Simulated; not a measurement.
# quartet C2H2F at 6 levels

Aim: a comparison of 6 runs (U-r2SCAN/STO-3G, U-r2SCAN0/STO-3G, U-wB97M-V/STO-3G, UMP2/STO-3G, UCCSDTQ/STO-3G, FCI/STO-3G) of quartet C2H2F. 

The results are computed with an electronic-structure code.

54 further runs of the same task are left out: 3 that didn't finish, 51 set aside as unsound or not needed.

### 1 The system as given

C2H2F: 5 atoms, total charge 0, spin state quartet. As SMILES of the parent species, `C=[C]F`. Geometry: relaxed at PBE0-D4/def2-TZVP. That shape belongs to the parent species and isn't relaxed for this state.

Bond lengths: C1–C2 1.309 Å, C2–F3 1.302 Å, C1–H4 1.087 Å, C1–H5 1.080 Å. Angles: C1–C2–F3 130.3°, C2–C1–H4 120.7°, C2–C1–H5 119.9°, H4–C1–H5 119.4°.

### 2 A single-point energy at U-r2SCAN/STO-3G (run 1)

The input, input.yaml:

```yaml
crystal:
  periodic: [false, false, false]
  atoms:
    - {symbol: C, position_ang: [0.488200, -0.200400, 0.008400]}
    - {symbol: C, position_ang: [-0.592700, 0.393700, 0.447100]}
    - {symbol: F, position_ang: [-1.725600, 0.629500, -0.148900]}
    - {symbol: H, position_ang: [0.534700, -0.590400, -1.005400]}
    - {symbol: H, position_ang: [1.345200, -0.306200, 0.657500]}
basis:
  gaussian:
    orbitals: STO-3G
hamiltonian:
  xc: r2scan
magnetization:
  spin_polarized: true
  initial_magnetization: 3
accuracy: high
```

Run with:

```console
dft run input.yaml --threads 1 --pin off --max-ram 2610MiB --events-out events.jsonl --progress --plain --runs-dir runs
```

What it wrote:

```text
Warning: RAYON_NUM_THREADS=1 ignored (pool sized by the plan → 1); use --threads N
Functional definition: r2SCAN
  name "r2SCAN"
  parameter k0 = 0.174
  parameter k1 = 0.065
  parameter a1 = 4.9479
  exchange = r2scan_x(k0 = k0, k1 = k1, a1 = a1)
  correlation = r2scan_c
294 factors; integrals over basis functions are off by at most 4.1e-8 eV
mean field evaluation 1: about -4742.7877 eV, gradient 2.8e1 eV
mean field evaluation 2: about -4741.9718 eV, gradient 2.8e1 eV
mean field evaluation 4: about -4748.2847 eV, gradient 5.9e-1 eV
mean field evaluation 8: about -4748.2254 eV, gradient 2.5e-2 eV
mean field evaluation 16: about -4748.2254 eV, gradient 1.6e-6 eV
mean field -4748.22544749 eV, -174.4940667325 hartree, gradient 8.3e-8 eV, S^2 3.755195; 0 other end points of the search recorded, 0 dependent functions left out
reference -4748.22544807 eV, -174.4940667538 hartree; 13, 10 occupied and 4, 7 virtual orbitals, 294 factors
Total energy: -4748.22544807 eV, -174.4940667538 hartree
```

It took 2.2 s on 1 thread of Intel Xeon 6975P-C (Granite Rapids), shared host; peak memory 0.22 GiB.

### 3 The energy at U-r2SCAN0/STO-3G (run 2)

The input, molecule.yaml:

```yaml
crystal:
  periodic: [false, false, false]
  atoms:
    - symbol: C
      position_ang: [0.488200, -0.200400, 0.008400]
    - symbol: C
      position_ang: [-0.592700, 0.393700, 0.447100]
    - symbol: F
      position_ang: [-1.725600, 0.629500, -0.148900]
    - symbol: H
      position_ang: [0.534700, -0.590400, -1.005400]
    - symbol: H
      position_ang: [1.345200, -0.306200, 0.657500]
basis:
  gaussian:
    orbitals: STO-3G
magnetization:
  spin_polarized: true
  initial_magnetization: 3
hamiltonian:
  xc: {name: r2SCAN0}
accuracy: high
```

Run with:

```console
dft run molecule.yaml --threads 1 --pin off --max-ram 2610MiB --events-out events.jsonl --progress --plain --runs-dir runs
```

What it wrote:

```text
Warning: RAYON_NUM_THREADS=1 ignored (pool sized by the plan → 1); use --threads N
Functional definition: r2SCAN0
  name "r2SCAN0"
  parameter a = 0.25
[... 3 set-up lines as earlier in the session ...]
  exchange = (1 - a)*r2scan_x(k0 = k0, k1 = k1, a1 = a1) + a*exact_x
[... 1 set-up line as earlier in the session ...]
294 factors; integrals over basis functions are off by at most 4.1e-8 eV
mean field evaluation 1: about -4745.6677 eV, gradient 1.7e1 eV
mean field evaluation 2: about -4746.3207 eV, gradient 1.7e1 eV
mean field evaluation 4: about -4748.1664 eV, gradient 4.8e-1 eV
mean field evaluation 8: about -4748.1571 eV, gradient 3.3e-3 eV
mean field evaluation 16: about -4748.1571 eV, gradient 2.2e-6 eV
mean field -4748.15708000 eV, -174.4915542735 hartree, gradient 5.6e-8 eV, S^2 3.756109; 0 other end points of the search recorded, 0 dependent functions left out
reference -4748.15708044 eV, -174.4915542898 hartree; 13, 10 occupied and 4, 7 virtual orbitals, 294 factors
Total energy: -4748.15708044 eV, -174.4915542898 hartree
```

It took 1.8 s on 1 thread of Intel Xeon 6975P-C (Granite Rapids), shared host; peak memory 0.22 GiB.

Runs 3 to 4 aren't shown in full; the table further down has their settings and results.

### 4 A single-point energy at UCCSDTQ/STO-3G (run 5)

The input, in.yaml:

```yaml
crystal:
  periodic: [false, false, false]
  atoms:
    - {symbol: C, position_ang: [0.488200, -0.200400, 0.008400]}
    - {symbol: C, position_ang: [-0.592700, 0.393700, 0.447100]}
    - {symbol: F, position_ang: [-1.725600, 0.629500, -0.148900]}
    - {symbol: H, position_ang: [0.534700, -0.590400, -1.005400]}
    - {symbol: H, position_ang: [1.345200, -0.306200, 0.657500]}
basis:
  gaussian: {orbitals: STO-3G}
magnetization: {spin_polarized: true, initial_magnetization: 3}
correlation: {method: ccsdtq, frozen_orbitals: {C: 1, F: 1, H: 0}}
accuracy: high
scf: {omitted_lower_state_checks: [cluster_reference, increment]}
```

Run with:

```console
dft run in.yaml --threads 1 --pin off --max-ram 2610MiB --events-out events.jsonl --progress --plain --runs-dir runs
```

What it wrote:

```text
Warning: RAYON_NUM_THREADS=1 ignored (pool sized by the plan → 1); use --threads N
[... 11 lines left out ...]
3 core orbitals not correlated: weight in the atoms' cores, before any rotation towards them, 1.000 or more for the frozen orbitals, at most 0.000 for the correlated occupied ones
[... 35 lines left out ...]
Total energy: -4731.04492019 eV, -173.8626939997 hartree
Checks for a lower state left out: cluster_reference, increment
```

It took 69 s on 1 thread of Intel Xeon 6975P-C (Granite Rapids), shared host; peak memory 0.56 GiB.

### 5 A single-point energy at FCI/STO-3G (run 6)

Edit input.yaml of step 2 so:

```diff
@@ -9,9 +9,6 @@
 basis:
-  gaussian:
-    orbitals: STO-3G
-hamiltonian:
-  xc: r2scan
-magnetization:
-  spin_polarized: true
-  initial_magnetization: 3
+  gaussian: {orbitals: STO-3G}
+total_charge: 0
+magnetization: {spin_polarized: true, initial_magnetization: 3}
+correlation: {method: fci, frozen_orbitals: {C: 1, F: 1, H: 0}}
 accuracy: high
```

Run with:

```console
dft run input.yaml --threads 1 --pin off --max-ram 2610MiB --events-out events.jsonl --progress --plain --runs-dir runs
```

What it wrote:

```text
Warning: RAYON_NUM_THREADS=1 ignored (pool sized by the plan → 1); use --threads N
Functional definition: HF
  name "HF"
  exchange = exact_x
  correlation = 0
294 factors; integrals over basis functions are off by at most 4.1e-8 eV
mean field evaluation 1: about -4726.5895 eV, gradient 9.8e0 eV
mean field evaluation 2: about -4726.7294 eV, gradient 9.8e0 eV
mean field evaluation 4: about -4728.1407 eV, gradient 1.7e0 eV
mean field evaluation 8: about -4728.2107 eV, gradient 1.6e-4 eV
mean field -4728.20903920 eV, -173.7584772953 hartree, gradient 9.1e-9 eV, S^2 3.764693; 0 other end points of the search recorded, 0 dependent functions left out
mean field evaluation 16: about -4727.9390 eV, gradient 4.4e-1 eV
3 core orbitals not correlated: weight in the atoms' cores, before any rotation towards them, 1.000 or more for the frozen orbitals, at most 0.000 for the correlated occupied ones
reference -4728.07614677 eV, -173.7535935888 hartree; 10, 7 occupied and 4, 7 virtual orbitals, 294 factors
state -4731.04340332 eV, -173.8626382555 hartree
Total energy: -4731.04340332 eV, -173.8626382555 hartree
```

It took 21 s on 1 thread of Intel Xeon 6975P-C (Granite Rapids), shared host; peak memory 0.46 GiB.

### 6 All runs side by side

```csv
run,level,frozen core orbitals,energy (Eh),⟨S²⟩,wall time
1,U-r2SCAN/STO-3G,–,-174.494067,3.755,2.2 s
2,U-r2SCAN0/STO-3G,–,-174.491554,3.756,1.8 s
3,U-wB97M-V/STO-3G,–,-174.532236,3.753,9.6 s
4,UMP2/STO-3G,3,-173.830130,3.765,0.1 s
5,UCCSDTQ/STO-3G,3,-173.862694,3.765,69 s
6,FCI/STO-3G,3,-173.862638,–,21 s
```

### 7 Summary of results

| quantity | value |
| --- | --- |
| run 6: total energy | -173.86264 Eh |
| run 6: correlation energy (3 core orbitals frozen) | -109.0 mEh |

In words: Against full CI in this basis: UMP2 +32.5 mEh; UCCSDTQ -0.1 mEh. Totals of different functionals can't be ranked against each other. In runs 1, 2, 3, 4, 5, 6 the basis is minimal, so the values are rough. All runs together took 1.7 min, the longest 69 s.
